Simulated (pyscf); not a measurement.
# Routes from methane (CH₄) + formaldehyde (H₂C=O)

Candidate steps break at most two bonds and form at most two. Each was searched with GFN2-xTB (tblite) first. Single points on ωB97X-D3(BJ)/def2-SVP structures (PySCF, gas phase). Correlated levels are frozen-core, on RHF or UHF. ΔMP2 is the change of the MP2 total energy from the triple- to the quadruple-zeta basis. Energies: CCSD(T)/def2-TZVPP + ΔMP2(QZVPP), eV, from the separated reactants, singlet surface.

```csv
products,type,ΔE‡,ΔE,ΔG‡ 298 K,ΔG‡ 900 K,ν‡ (cm⁻¹)
H₃C–CH₂–OH,addition across a multiple bond or ene-type step,3.51,-0.69,3.90,4.74,1512i
H₃C–O–CH₃,addition across a multiple bond or ene-type step,3.90,-0.16,4.29,5.14,1075i
H₂C=O + CH₄,four-centre exchange,4.43,0.00,4.76,5.53,1475i
```

Row 2: On the product side the descent stops at dimethyl ether with a methyl group turned out of its staggered position, which is no separate conformer, 0.11 eV over the minimum and 4.45 eV under the saddle at ωB97X-D3(BJ). 

Plain bond fissions, the step to acetaldehyde + H₂ and candidates not yet searched are not listed, and one of them may be faster. Each barrier is that of the saddle found; lower ones may exist. A restricted solution here is unstable towards spin polarisation, so biradical character is likely and single-reference numbers are less safe. The CCSD(T) − MP2 part came from the unnamed code, without density fitting, on the same reference. The largest closed-shell T1 diagnostic is 0.042, which may signal static correlation.
